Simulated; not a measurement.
Gas-phase electronic energies from the program, PBE0-D4/def2-TZVP geometries. CBS: MP2 limit from def2 TZ/QZ plus the TZ coupled-cluster correction, frozen cores. This one scheme is used for every species. Each species was taken in one conformer, which may not be the lowest.

Reaction (hydrogenolysis of a C–O bond): `N#COC(O)O` + H₂ → `OCO` + `N#CO`

`N#COC(O)O`:

Cartesian coordinates in Å:
```
N 1.458 -2.272 -0.156
C 1.316 -1.132 -0.020
O 1.112 0.120 0.122
C -0.348 0.451 0.328
O -0.436 1.784 0.356
O -1.070 -0.069 -0.699
H -0.587 0.039 1.312
H -0.422 2.113 -0.552
H -1.023 -1.033 -0.693
```

H₂:

Z-matrix (Å, degrees):
```
H
H 1 0.746
```

`OCO`:

Z-matrix (Å, degrees):
```
C
O 1 1.397
O 1 1.396 2 112.9
H 1 1.095 2 105.2 3 -122.5
H 1 1.095 2 112.0 3 118.6
H 2 0.962 1 107.9 3 -61.7
H 3 0.962 1 107.9 2 -61.7
```

`N#CO`:

Cartesian coordinates in Å:
```
N 0.011 -1.415 0.781
C -0.115 -0.442 0.175
O -0.318 0.622 -0.525
H 0.423 1.235 -0.431
```

```csv
species,SCS-MP2/def2-TZVPP energy (Eh)
`N#COC(O)O`,-357.81844
H₂,-1.17094
`OCO`,-190.64852
`N#CO`,-168.35822
```

Question: Work out ΔE.

Answer: ΔE = (-190.64852) + (-168.35822) − (-357.81844) − (-1.17094) = -0.01736 Eh = -45.6 kJ/mol. CCSD(T)/CBS gives -45.4 kJ/mol.

Largest T1 diagnostic among the species: 0.014.

In def2-TZVPP, CCSD(T) changes the Hartree–Fock value by +15.9 kJ/mol (the triples alone add +7.3 kJ/mol) and MP2 changes it by +18.1 kJ/mol. From PBE to PBE0 (25 % exact exchange), in def2-TZVPP and without D4, ΔE moves by −5.7 kJ/mol. The D4 term adds +8.8 kJ/mol with B3LYP and +4.9 kJ/mol with PBE0; it sums over pairs of atoms, weighted by their polarisabilities, and B3LYP, whose exchange is more repulsive, gets the larger term.

B3LYP here is the variant with VWN-RPA as its local correlation; programs differ in this.

Wall-clock times of runs on species here (2 to 9 atoms): PBE0-D4/def2-TZVPP single point (4 runs), 0.05 to 2.6 s each; CCSD(T)/def2-TZVPP single point (4 runs), 0.1 to 99 s each; PBE0-D4/def2-TZVP relaxation (4 runs), 0.15 to 19 s each; PBE0-D4/def2-TZVP vibrational analysis (3 runs), 0.15 to 86 s each. They ran on 2 to 4 threads of AMD EPYC 7R13 (where recorded). Some hosts were shared, and the program was a development build.
